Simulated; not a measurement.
Process, species as SMILES: CC1=[C-]C1 -> C=C1[CH-]C1

Wanted: isomerisation energy (enthalpy at 298 K), in kcal/mol. Set-up: 6-31G* and kin with 6d, 5d where marked; spin-orbit terms left out; LANL2DZ all-electron up to Ne; 6-311+G** with 5d; non-relativistic; no dispersion term unless named. First-principles rows: single points at B3LYP-D3(BJ) geometries, with unscaled harmonic terms from B3LYP/6-31G* at its own minima. Anions need diffuse functions, which STO-3G, LANL2DZ, def2-SVP, cc-pVDZ and Pople sets without + lack.

```
level             program  isomerisation energy (enthalpy at 298 K) (kcal/mol)
----------------  -------  ---------------------------------------------------
B3LYP/STO-3G      unnamed                                                 -8.5
B3LYP/3-21G       unnamed                                                -11.0
B3LYP/LANL2DZ     unnamed                                                -12.5
B3LYP/6-31G       unnamed                                                -12.7
B3LYP/6-31G*      unnamed                                                 -9.9
B3LYP/6-31+G*     unnamed                                                 -7.9
B3LYP/6-31G**     unnamed                                                -10.5
B3LYP/def2-SVP    unnamed                                                -10.0
B3LYP/cc-pVDZ     unnamed                                                -10.0
B3LYP/6-311+G**   unnamed                                                 -9.2
B3LYP/def2-TZVPD  unnamed                                                 -9.4
```

No value to compare with is used here. The 10 habitual levels span -12.7 (B3LYP/6-31G) to -7.9 kcal/mol (B3LYP/6-31+G*); B3LYP/def2-TZVPD gives -9.4.

The sets are all those run for this method; left out are runs that failed, that the program found above a lower state of the same kind, or whose <S^2> lies over 0.5 above the pure value.
